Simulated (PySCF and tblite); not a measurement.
pyrrolidine, C4H9N, numbered as in [CH2:1]1[CH2:2][CH2:3][NH:4][CH2:5]1. Conformers came from 60 starts (ETKDG and KDG, MMFF94s, GFN2-xTB); geometries are PBE0-D3(BJ)/def2-SVP. Free energies are PBE0-D3(BJ)/def2-TZVP (IEF-PCM, chloroform) single points with GFN2-xTB rigid-rotor and vibrational terms (modes under about 100 cm⁻¹ blended into free rotors). Symmetry numbers and mirror images are counted. Conformers within 1 kcal/mol (GFN2-xTB free energy) were kept, 3 at most. GIAO shieldings: PBE0/pcSseg-1 (IEF-PCM, chloroform). Shifts are against TMS (¹H), TMS (¹³C), NH3 (¹⁵N) at the same level. (PySCF 2.14, tblite 0.8.)

The 5-ring runs over atoms 1–2–3–4–5.

| conformer | shape | point group | mirror pair | ΔE(DFT) | Δ(G−E) at 600 K | δ C1/C2 (ppm) |
| --- | --- | --- | --- | --- | --- | --- |
| 1 | 5-ring envelope (ring torsions 23, -37, 37, -23, 0°) | Cs | no | 0.00 | 0.00 | 27.3 |
| 2 | 5-ring envelope (ring torsions -26, 45, -45, 26, 0°) | Cs | no | 0.37 | -1.00 | 25.2 |

Energies in kcal/mol; the thermal term leaves out symmetry numbers and mirror images.

Question: Work out the weights at 600 K and the ¹³C shift of C1/C2 under fast exchange.

Answer: RT = 1.192 kcal/mol. Each conformer gets RT ln(σ/g), with σ the rotational symmetry number and g = 2 for a mirror pair: 1: σ = 1, g = 1, G = 0.00 + 0.00 + 0.00 = 0.00, 0.63 above the lowest, exp(−ΔG/RT) = 0.591; 2: σ = 1, g = 1, G = 0.37 − 1.00 + 0.00 = -0.63, 0.00 above the lowest, exp(−ΔG/RT) = 1.000. The sum is 1.591, so the weights are 37.1, 62.9 %. The averaged shift is 26.0 ppm. At 298.15 K it is 26.0 ppm. At 298.15 K the leading conformer alone gives 25.2 ppm and bare DFT energies give 26.6 ppm.


¹⁵N shifts are against a computed isolated NH3 molecule, about 20 ppm from the liquid.

Cost: the calculation behind this (14 atoms in its input) took 42 s of wall time on one thread of Arm Neoverse V1. The host was shared, so the time is rough.
